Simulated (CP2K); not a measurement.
**CH8BN (B(NH2Me)H3) at GFN1-xTB**

What is the energy change on altering one bond length of CH8BN (B(NH2Me)H3) at GFN1-xTB? 

Program for the calculation: CP2K 2026.2.

2 further runs of the same task are left out: 1 that didn't finish, 1 set aside as unsound or not needed.

## 1. The molecule

CH8BN: 11 atoms, total charge 0, spin state singlet. SMILES: `[H]B([H])([H])<-NC`. The shape is that of a GFN2-xTB optimisation.

Bond lengths: B1–N2 1.648 Å, N2–C3 1.458 Å, N2–H4 1.015 Å, N2–H5 1.015 Å, C3–H6 1.093 Å, C3–H7 1.088 Å, C3–H8 1.088 Å, B1–H9 1.191 Å, B1–H10 1.191 Å, B1–H11 1.193 Å. Some angles: B1–N2–C3 114.3°, B1–N2–H4 106.0°, B1–N2–H5 106.0°, C3–N2–H4 110.8°, C3–N2–H5 110.8°, N2–B1–H9 106.1°, N2–B1–H10 106.1°, N2–B1–H11 104.9°, N2–C3–H6 112.3°, N2–C3–H7 108.8°.

## 2. The energy at GFN1-xTB

molecule.xyz reads:

```xyz
11

B     -0.247030    -0.399310    -1.271070
N     -0.247190    -0.416380     0.376540
C      0.435540     0.716530     0.988820
H      0.191290    -1.290670     0.647950
H     -1.222580    -0.442750     0.656260
H      0.407770     0.675750     2.080970
H      1.470650     0.725770     0.653490
H     -0.036760     1.635590     0.648710
H      0.896990    -0.418910    -1.601980
H     -0.810600     0.600240    -1.591260
H     -0.838070    -1.385860    -1.588420
```

mol.inp reads:

```
&GLOBAL
 PROJECT_NAME mol
 RUN_TYPE ENERGY
 PRINT_LEVEL MEDIUM
&END GLOBAL
&FORCE_EVAL
 METHOD QS
 &DFT
  &QS
   METHOD XTB
   EPS_DEFAULT 1.0E-10
   &XTB
    GFN_TYPE TBLITE
    &TBLITE
     METHOD GFN1
    &END TBLITE
    CHECK_ATOMIC_CHARGES F
   &END XTB
  &END QS
  &POISSON
   PERIODIC NONE
   POISSON_SOLVER ANALYTIC
  &END POISSON
  &SCF
   SCF_GUESS ATOMIC
   EPS_SCF 1.0E-06
   MAX_SCF 150
   ADDED_MOS 2
   &DIAGONALIZATION
    ALGORITHM STANDARD
   &END DIAGONALIZATION
   &MIXING
    METHOD DIRECT_P_MIXING
    ALPHA 0.4
   &END MIXING
  &END SCF
  ! extra output
  &PRINT
   &MOMENTS
    PERIODIC F
    REFERENCE COM
    MAX_MOMENT 1
   &END MOMENTS
   &MO ON
    ENERGIES T
    OCCUPATION_NUMBERS T
    NDIGITS 6
    &EACH
     QS_SCF 0
    &END EACH
    ADD_LAST NUMERIC
   &END MO
   &HIRSHFELD OFF
   &END HIRSHFELD
  &END PRINT
 &END DFT
 &SUBSYS
  ! box in angstrom
  &CELL
   ABC 12.7 13 13.7
   PERIODIC NONE
  &END CELL
  &TOPOLOGY
   COORD_FILE_NAME molecule.xyz
   COORD_FILE_FORMAT XYZ
   &CENTER_COORDINATES
   &END CENTER_COORDINATES
  &END TOPOLOGY
 &END SUBSYS
&END FORCE_EVAL
```

Command:

```sh
OMP_NUM_THREADS=1 cp2k.psmp -i mol.inp > mol.out 2>&1
```

Output, cut to the lines that bear on the results:

```text
CP2K| version string:                                       CP2K version 2026.2
[...]
 GLOBAL| Method name                                                        CP2K
[...]
 GLOBAL| Run type                                                         ENERGY
[...]
                             - Atoms:                                         11
[...]
                             - Spherical basis functions:                     28
[...]
 Number of electrons:                                                         20
[...]
  *** SCF run converged in     9 steps ***
[...]
  Fermi energy:                                                -0.18930551956180
[...]
 TB_DIPOLE| Moment [Debye]          0.14627066       0.19776990       4.49125309
 TB_DIPOLE| Derivative [a.u.]       0.00000000       0.00000000       0.00000000
[...]
 ENERGY| Total FORCE_EVAL ( QS ) energy [hartree]            -11.002137599521266
[...]
```

Run time: 0.88 s. Hardware: 1 thread of AMD EPYC 9R45 (Zen 5), shared host; peak memory 0.19 GiB.

## 3. The distorted shape at the same level

molecule.xyz reads:

```xyz
11

B     -0.383587    -0.625910    -1.393536
N     -0.383747    -0.642980     0.254074
C      0.435540     0.716530     0.988820
H      0.054733    -1.517270     0.525484
H     -1.359137    -0.669350     0.533794
H      0.407770     0.675750     2.080970
H      1.470650     0.725770     0.653490
H     -0.036760     1.635590     0.648710
H      0.760433    -0.645510    -1.724446
H     -0.947157     0.373640    -1.713726
H     -0.974627    -1.612460    -1.710886
```

run.inp reads:

```
&GLOBAL
 PROJECT_NAME run
 RUN_TYPE ENERGY
 PRINT_LEVEL MEDIUM
&END

&FORCE_EVAL
 METHOD Quickstep
 &DFT
  &QS
   METHOD XTB
   EPS_DEFAULT 1.0E-10
   &XTB
    GFN_TYPE TBLITE
    &TBLITE
     METHOD GFN1
    &END
    CHECK_ATOMIC_CHARGES F
   &END
  &END
  &POISSON
   PERIODIC NONE
   POISSON_SOLVER ANALYTIC
  &END
  &SCF
   SCF_GUESS ATOMIC
   EPS_SCF 1.0E-06
   MAX_SCF 150
   ADDED_MOS 2
   &DIAGONALIZATION
    ALGORITHM STANDARD
   &END
   &MIXING
    METHOD DIRECT_P_MIXING
    ALPHA 0.4
   &END
  &END
  &PRINT
   &MOMENTS
    PERIODIC F
    REFERENCE COM
    MAX_MOMENT 1
   &END
   &MO ON
    ENERGIES T
    OCCUPATION_NUMBERS T
    NDIGITS 6
    &EACH
     QS_SCF 0
    &END
    ADD_LAST NUMERIC
   &END
   &HIRSHFELD OFF
   &END
  &END
 &END
 &SUBSYS
  &CELL
   ABC 12.8 13.2 13.8
   PERIODIC NONE
  &END
  &TOPOLOGY
   COORD_FILE_NAME molecule.xyz
   COORD_FILE_FORMAT XYZ
   &CENTER_COORDINATES
   &END
  &END
 &END
&END
```

Command:

```sh
OMP_NUM_THREADS=1 cp2k.psmp run.inp > run.out
```

Output, cut to the lines that bear on the results:

```text
CP2K| version string:                                       CP2K version 2026.2
[...]
 GLOBAL| Method name                                                        CP2K
[...]
 GLOBAL| Run type                                                         ENERGY
[...]
                             - Atoms:                                         11
[...]
                             - Spherical basis functions:                     28
[...]
 Number of electrons:                                                         20
[...]
  *** SCF run converged in    11 steps ***
[...]
  Fermi energy:                                                -0.26601751636458
[...]
 TB_DIPOLE| Moment [Debye]          0.28514726       0.42819746       4.59288895
 TB_DIPOLE| Derivative [a.u.]       0.00000000       0.00000000       0.00000000
[...]
 ENERGY| Total FORCE_EVAL ( QS ) energy [hartree]            -10.971376276690371
[...]
```

Wall time 0.86 s (1 thread of AMD EPYC 9R45 (Zen 5), shared host); peak memory 0.19 GiB.

## 4. Summary of results

At GFN1-xTB:

| quantity | value |
| --- | --- |
| first shape: total energy | -11.00214 Eh |
| first shape: dipole moment (from atomic charges alone) | 4.50 D |
| first shape: HOMO energy | -10.86 eV |
| first shape: LUMO energy | -4.26 eV |
| first shape: HOMO–LUMO gap | 6.61 eV |
| distorted shape: total energy | -10.97138 Eh |
| distorted shape: dipole moment (from atomic charges alone) | 4.62 D |
| distorted shape: HOMO energy | -10.78 eV |
| distorted shape: LUMO energy | -6.34 eV |
| distorted shape: HOMO–LUMO gap | 4.44 eV |
| energy change with the N2–C3 bond stretched from 1.458 to 1.749 Å | 0.837 eV |

With the N2–C3 bond stretched from 1.458 to 1.749 Å the energy rises by 0.84 eV (80.8 kJ/mol). The first shape isn't relaxed at this level, so the change isn't measured from a minimum. The dipole (first shape) comes from point charges on the atoms alone, without atomic dipoles, so it is partial. The dipole (distorted shape) comes from point charges on the atoms alone, without atomic dipoles, so it is partial.
